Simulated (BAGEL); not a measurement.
# PH2 (SMILES [PH2]) at UHF/6-31G(d) (density fitting with cc-pvqz-jkfit, spherical functions)

Aim: the vertical doublet–quartet gap of PH2 at UHF/6-31G* (density fitting with cc-pvqz-jkfit, spherical functions), from 2 runs. 

Program for the calculation: BAGEL 1.2.2.

3 further runs of the same task are left out: 1 that didn't finish, 2 set aside as unsound or not needed.

## 1. The system as given

PH2: 3 atoms, total charge 0, spin state doublet. As SMILES, `[PH2]`. Geometry: relaxed at PBE0-D4/def2-TZVP.

Bond lengths: P1–H2 1.424 Å, P1–H3 1.424 Å. Angles: H2–P1–H3 91.5°.

## 2. A single-point energy at UHF/6-31G(d) (density fitting with cc-pvqz-jkfit, spherical functions)

Input file hf.json:

```json
{ "bagel": [

{
  "title": "molecule",
  "basis": "6-31gs.json",
  "df_basis": "cc-pvqz-jkfit",
  "angstrom": true,
  "geometry": [
    { "atom": "P", "xyz": [       0.525730,      -0.309370,       0.258210 ] },
    { "atom": "H", "xyz": [       0.114640,       1.051490,       0.176750 ] },
    { "atom": "H", "xyz": [      -0.640370,      -0.742120,      -0.434970 ] }
  ]
},

{ "title": "uhf", "nopen": 1 },

{ "title": "print", "file": "orbitals.molden", "orbitals": true }

]}
```

The basis set 6-31G* is read from a file made from the Basis Set Exchange's data (not shown).

Started as:

```console
$ BAGEL_NUM_THREADS=1 BAGEL hf.json > hf.out
```

Output:

```text
* using 1 threads per process

  ===============================================================
  ===============================================================

  *** Geometry ***

  { "atom" : "P", "xyz" : [      0.993486,     -0.584625,      0.487946 ] },
  { "atom" : "H", "xyz" : [      0.216638,      1.987028,      0.334009 ] },
  { "atom" : "H", "xyz" : [     -1.210124,     -1.402404,     -0.821974 ] },

  Number of auxiliary basis functions:      250

  Since a DF basis is specified, we compute 2- and 3-index integrals:
    o Being stored without compression. Storage requirement is 0.001 GB

  Number of basis functions:       22
  Number of electrons      :       17

    * METHOD: MOLECULE                             0.04

  *** Open-shell HF ***

  === Nuclear Repulsion ===
    11.4083856825

      * DIIS with orbital gradients will be used.

  === UHF iteration (6-31gs.json) ===
      0       -341.82995590          0.02708377           0.01
      1       -341.84585546          0.00653268           0.01
      2       -341.84757443          0.00212066           0.01
      3       -341.84791612          0.00021985           0.01
      4       -341.84793762          0.00006940           0.01
      5       -341.84794296          0.00002052           0.01
      6       -341.84794433          0.00000718           0.01
      7       -341.84794470          0.00000238           0.01
      8       -341.84794478          0.00000145           0.01
      9       -341.84794483          0.00000051           0.01
     10       -341.84794483          0.00000006           0.01
     11       -341.84794483          0.00000002           0.01
     12       -341.84794483          0.00000000           0.01
    * SCF iteration converged.

    * S^2 (UHF) is 0.7627

    * Permanent dipole moment:
           (    0.248603,    -0.146290,     0.122102) a.u.

    * METHOD: UHF                                  0.10

    * METHOD: PRINT                                0.00

  ===============================================================
```

Run time: 0.3 s. Hardware: 1 thread of Arm Neoverse V2, shared host.

## 3. The quartet

Input file job.json:

```json
{ "bagel": [

{
  "title": "molecule",
  "basis": "6-31gs.json",
  "df_basis": "cc-pvqz-jkfit",
  "angstrom": true,
  "geometry": [
    { "atom": "P", "xyz": [    0.525730,   -0.309370,    0.258210 ] },
    { "atom": "H", "xyz": [    0.114640,    1.051490,    0.176750 ] },
    { "atom": "H", "xyz": [   -0.640370,   -0.742120,   -0.434970 ] }
  ]
},
{
  "title": "uhf",
  "nopen": 3
},
{
  "title": "print",
  "file": "orbitals.molden",
  "orbitals": true
}

]}
```

The basis set 6-31G* is read from a file made from the Basis Set Exchange's data (not shown).

Started as:

```console
$ BAGEL_NUM_THREADS=1 BAGEL job.json > job.out
```

Output:

```text
* using 1 threads per process

  ===============================================================
  ===============================================================

  *** Geometry ***

  { "atom" : "P", "xyz" : [      0.993486,     -0.584625,      0.487946 ] },
  { "atom" : "H", "xyz" : [      0.216638,      1.987028,      0.334009 ] },
  { "atom" : "H", "xyz" : [     -1.210124,     -1.402404,     -0.821974 ] },

  Number of auxiliary basis functions:      250

  Since a DF basis is specified, we compute 2- and 3-index integrals:
    o Being stored without compression. Storage requirement is 0.001 GB

  Number of basis functions:       22
  Number of electrons      :       17

    * METHOD: MOLECULE                             0.04

  *** Open-shell HF ***

  === Nuclear Repulsion ===
    11.4083856825

      * DIIS with orbital gradients will be used.

  === UHF iteration (6-31gs.json) ===
      0       -341.60969779          0.02203162           0.01
      1       -341.63266174          0.00872070           0.00
      2       -341.63573762          0.00432021           0.00
      3       -341.63673379          0.00117347           0.00
      4       -341.63680593          0.00020402           0.00
      5       -341.63681054          0.00006690           0.00
      6       -341.63681150          0.00001665           0.01
      7       -341.63681157          0.00000473           0.00
      8       -341.63681158          0.00000108           0.01
      9       -341.63681158          0.00000020           0.01
     10       -341.63681158          0.00000007           0.00
     11       -341.63681158          0.00000002           0.00
     12       -341.63681158          0.00000001           0.00
    * SCF iteration converged.

    * S^2 (UHF) is 3.7563

    * Permanent dipole moment:
           (   -0.045876,     0.027003,    -0.022531) a.u.

    * METHOD: UHF                                  0.09

    * METHOD: PRINT                                0.00

  ===============================================================
```

Run time: 0.28 s. Hardware: 1 thread of Arm Neoverse V2, shared host.

## 4. Summary of results

Level: UHF/6-31G* (density fitting with cc-pvqz-jkfit, spherical functions).

| quantity | value |
| --- | --- |
| doublet: total energy | -341.84794 Eh |
| doublet: dipole moment | 0.80 D |
| doublet: ⟨S²⟩ | 0.763 |
| quartet: total energy | -341.63681 Eh |
| quartet: dipole moment | 0.15 D |
| quartet: ⟨S²⟩ | 3.756 |
| vertical energy of the quartet above the doublet | 5.745 eV |

**Reading.** At this shape the quartet lies 5.75 eV (554 kJ/mol) above the doublet.
